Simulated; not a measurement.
**H2O+ (doublet): trial inputs and their diagnosis at distance O1–H2 = 0.891 Å**

2 inputs are run for H2O+ (doublet) as typed; the log has to tell whether the result can be used and what must change.

The runs use an electronic-structure code, Gaussian basis; the settings change from run to run.

20 further runs of the same task are left out: 16 that didn't finish, 4 set aside as unsound or not needed.

## (1) The geometry

The geometry derives from a PBE0/def2-TZVP stationary point (not a proven minimum). One bond is set to the value named and the two fragments are kept rigid.

3 atoms, charge 1, spin multiplicity 2.

Atoms are counted from 1 here; the program's logs count them from 0.

Bond lengths: O1–H2 0.891 Å, O1–H3 1.004 Å. Angles: H2–O1–H3 109.8°.

Geometry (Å):

```
atom    x (Å)     y (Å)     z (Å)
  O1  0.00000  -0.06098  -0.00516
  H2  0.00000   0.45151  -0.73402
  H3  0.00000   0.51639   0.81598
```

## (2) Attempt 1

File in.yaml:

```yaml
crystal:
  periodic: [false, false, false]
  atoms:
    - {symbol: O, position_ang: [0.000000, -0.060977, -0.005163]}
    - {symbol: H, position_ang: [0.000000, 0.451510, -0.734024]}
    - {symbol: H, position_ang: [0.000000, 0.516394, 0.815977]}
basis:
  gaussian: {orbitals: def2-mTZVP}
total_charge: 1
magnetization: {spin_polarized: false, initial_magnetization: 1}
correlation: {method: fic_mrcisd_q, electrons: outside_noble_gas}
accuracy: high
output: {forces: true}
```

Run with:

```console
$ dft run in.yaml --threads 1 --pin off --events-out ev --progress --plain --max-ram 2393MiB
```

The program printed:

```text
Error: this correlation method needs an active space: name one as the reference
```

Wall time 0.03 s (1 thread of AMD EPYC 9B45, shared host).

**Diagnosis.** The run was refused. This method needs an active space and has none. To mend it, add an active_space block.

## (3) Attempt 2

File in.yaml:

```yaml
crystal:
  periodic: [false, false, false]
  atoms:
    - {symbol: O, position_ang: [0.000000, -0.060977, -0.005163]}
    - {symbol: H, position_ang: [0.000000, 0.451510, -0.734024]}
    - {symbol: H, position_ang: [0.000000, 0.516394, 0.815977]}
basis:
  gaussian: {orbitals: "6-31G*"}
total_charge: 1
magnetization: {spin_polarized: false, initial_magnetization: 1}
hamiltonian: {xc: pbe}
correlation: {active_space: {window: {electrons: 3, orbitals: 3}}}
```

The command is unchanged.

The program printed:

```text
Error: invalid value for `correlation.active_space`: it starts from restricted Hartree–Fock orbitals; set hamiltonian.xc: hf without magnetization.spin_polarized
```

Run time: 0.03 s. Hardware: 1 thread of AMD EPYC 9B45, shared host.

What is wrong: The run was refused. An active space is asked on a functional's orbitals. Fix: start from Hartree-Fock.

## (4) Summary

```
attempt                      level    ended                                                cause    time
      1  'fic_mrcisd_q'/def2-mTZVP  refused       this method needs an active space and has none  0.03 s
      2         CASSCF(3,3)/6-31G*  refused  an active space is asked on a functional's orbitals  0.03 s
```

2 refused.
